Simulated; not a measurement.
Input:

Input:
```yaml
crystal:
  periodic: [false, false, false]
  atoms:
    - {symbol: C, position_ang: [0.76790855, 1.82364016, -0.04391624]}
    - {symbol: C, position_ang: [0.62963155, 0.35318691, 0.11098407]}
    - {symbol: C, position_ang: [-0.69356052, -0.31211522, -0.02058613]}
    - {symbol: C, position_ang: [-0.62001186, -1.83764647, -0.04651647]}
    - {symbol: H, position_ang: [1.81220535, 2.13398295, -0.09839861]}
    - {symbol: H, position_ang: [-1.61297326, -2.28227293, -0.13047803]}
    - {symbol: H, position_ang: [0.31242600, 2.36960137, 0.79757930]}
    - {symbol: H, position_ang: [0.25812005, 2.18196566, -0.94536723]}
    - {symbol: H, position_ang: [-0.15856476, -2.22048302, 0.86655326]}
    - {symbol: H, position_ang: [-0.02182378, -2.18418515, -0.89153036]}
    - {symbol: H, position_ang: [1.45672822, -0.21521369, 0.52070677]}
    - {symbol: H, position_ang: [-1.19731332, 0.05244074, -0.92589008]}
    - {symbol: H, position_ang: [-1.35261093, 0.00177164, 0.80703374]}
basis:
  gaussian:
    orbitals: cc-pVTZ
hamiltonian:
  xc: pbe
magnetization: {spin_polarized: true, initial_magnetization: 1}
correlation: {method: rpa, electrons: outside_noble_gas}
```

Problem. Which total energy does the run end on?

Solution. -157.86625 Eh (RPA@PBE/cc-pVTZ). The basis has 246 functions.
